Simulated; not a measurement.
One arrangement of a pair

The pair of HCl (SMILES Cl, atoms 1–2) and CH3NO (SMILES NC=O, atoms 3–8), both closed shells, in one local arrangement (a lower one may exist), relaxed at PBE0-D4/def2-TZVP:

```xyz
8
angstrom
Cl -0.2478 0.2886 -2.6128
H 0.5450 -0.1442 -1.6142
N -0.6755 0.2667 0.6787
C 0.5337 -0.2952 0.7311
O 1.2335 -0.5541 -0.2373
H -1.0776 0.5119 -0.2164
H -1.1911 0.4490 1.5200
H 0.8799 -0.5227 1.7508
```

Program: an electronic-structure code. Basis: def2-TZVPPD, with def2-QZVPPD for the basis limit. Cores are frozen in the correlated methods. B3LYP uses VWN-RPA correlation. Extrapolation: Hartree–Fock as exp(−7.88 √X), correlation as X^−2.97. Interaction energies count from these two fragments, frozen as in the pair, with the counterpoise correction; negative means bound.

Question: What is the interaction energy by CCSD(T) at an estimated basis limit (MP2 extrapolated from triple and quadruple zeta, plus CCSD(T) − MP2 in triple zeta)? (Judge from chemistry; the value comes from the calculation.)

Answer: The calculation gives: -10.17 kcal/mol. Hartree–Fock alone gives -5.29 kcal/mol at the basis limit. It counts from the two fragments frozen as in the pair.

The same quantity by other methods in triple zeta, and each one's difference from that estimate:
| method | E_int (kcal/mol) | difference |
| --- | --- | --- |
| PBE-D4 | -12.19 | -2.03 |
| revPBE-D4 | -11.04 | -0.87 |
| BLYP-D4 | -10.66 | -0.49 |
| r2SCAN-D4 | -12.39 | -2.23 |
| B97M-V | -10.85 | -0.68 |
| PBE0-D4 | -12.00 | -1.83 |
| B3LYP-D4 | -10.96 | -0.79 |
| HSE06-D4 | -11.96 | -1.80 |
| wB97X-V | -10.53 | -0.36 |
| wB97M-V | -10.32 | -0.15 |
| B2PLYP | -9.35 | 0.82 |
| HF | -5.26 | 4.90 |
| MP2 | -9.89 | 0.28 |
| CCSD | -7.90 | 2.26 |
| CCSD(T) | -8.77 | 1.40 |
Differences are method less estimate.

Question: Which atoms make the shortest contact between the fragments?

Answer: H2 and O5, 1.59 Å apart.

Energy to bend the free fragments (PBE0-D4 minima) into their shapes in the pair, CCSD(T)/def2-TZVPPD: HCl 1.68 kcal/mol; CH3NO 0.30 kcal/mol. This must be added to the interaction energy to get the binding energy from relaxed fragments.

Basis-set superposition shift (counterpoise-corrected less uncorrected): CCSD(T) 1.21; MP2 1.19; HF 0.10; PBE0-D4 0.13; wB97M-V 0.11 kcal/mol.

T1 diagnostic: at most 0.018.

For scale, one of the runs: CCSD(T)/def2-TZVPPD, 233 basis functions, launched by `dft run in.yaml --threads 4 --pin off --events-out ev --progress --plain --max-ram 9574MiB`. Hardware: 4 CPU threads of an Arm Neoverse V2, shared host. Wall time 63 s; peak host memory 4.2 GiB.
